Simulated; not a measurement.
Computed with an electronic-structure code.

A structure relaxed at PBE0-D4/def2-TZVP, charge 0, multiplicity 1:

```xyz
13

C     0.598   -2.061   -0.196
O     0.829   -0.752    0.247
C    -0.262    0.095    0.005
C     0.086    1.473    0.518
S    -1.265    2.654    0.317
H     0.417   -2.093   -1.279
H    -0.266   -2.512    0.312
H     1.488   -2.648    0.031
H    -0.484    0.138   -1.073
H    -1.167   -0.275    0.509
H     0.992    1.846    0.039
H     0.276    1.430    1.593
H    -1.240    2.704   -1.024
```

Q: Give its formula and SMILES.

A: C3H8OS, `COCCS`.

Q: Point group (tolerance 0.08 Å, 0.16 Å for H)?

A: C1.

Q: Summarise the bond lengths by kind.

A: 2 × C–O 1.401 to 1.403 Å; 7 × C–H 1.090 to 1.102 Å; 1 × C–C 1.511 Å; 1 × C–S 1.806 Å; 1 × H–S 1.343 Å.

Wall-clock time of a run on this molecule (13 atoms): PBE0-D4/def2-TZVP relaxation, 20 s. It ran on 4 threads of Arm Neoverse V1. The host was shared with other jobs. The program was a development build.
